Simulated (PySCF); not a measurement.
Species: C6H8.
Numbering: `[CH3:1][CH:2]=[C:3]=[C:4]=[CH:5][CH3:6]` (hydrogens: H7, H8, H9 on C1; H10 on C2; H11 on C5; H12, H13, H14 on C6)

Theory: PBE0-D3(BJ)/def2-SVP geometry optimisation, gas phase in PySCF 2.14.0.

(1) List the bond lengths and angles at this level.

## Answers

(1) 
```json
{"bond": "C1–C2, C5–C6", "length (Å)": "1.496", "order": "single"}
{"bond": "C2=C3, C4=C5", "length (Å)": "1.323", "order": "double"}
{"bond": "C3=C4", "length (Å)": "1.274", "order": "double"}
{"bond": "C1–H7 and 5 like bonds", "length (Å)": "1.101", "order": "single"}
{"bond": "C2–H10, C5–H11", "length (Å)": "1.098", "order": "single"}
```

Bonds in one row agree within 0.01 Å and their mean is given. Orders are formal, as drawn. A selection of angles:
```json
{"angle": "C2–C1–H7", "degrees": "111.6"}
{"angle": "H7–C1–H8", "degrees": "108.5"}
{"angle": "C1–C2–C3", "degrees": "125.1"}
{"angle": "C1–C2–H10", "degrees": "116.9"}
{"angle": "C3–C2–H10", "degrees": "117.9"}
{"angle": "C2–C3–C4", "degrees": "179.2"}
```

The C–C distances run from 1.274 Å (C3=C4, drawn double) to 1.496 Å (C1–C2, drawn single), a spread of 0.222 Å. The 6 heavy atoms lie in one plane (0.000 Å rms).

Point group: C2h (tolerance 0.08 Å). PBE0-D3(BJ)/def2-SVP frequencies: not computed here.

The run took 20 s on one thread, Arm Neoverse V2, no GPU, on a shared host. This is the geometry optimisation.
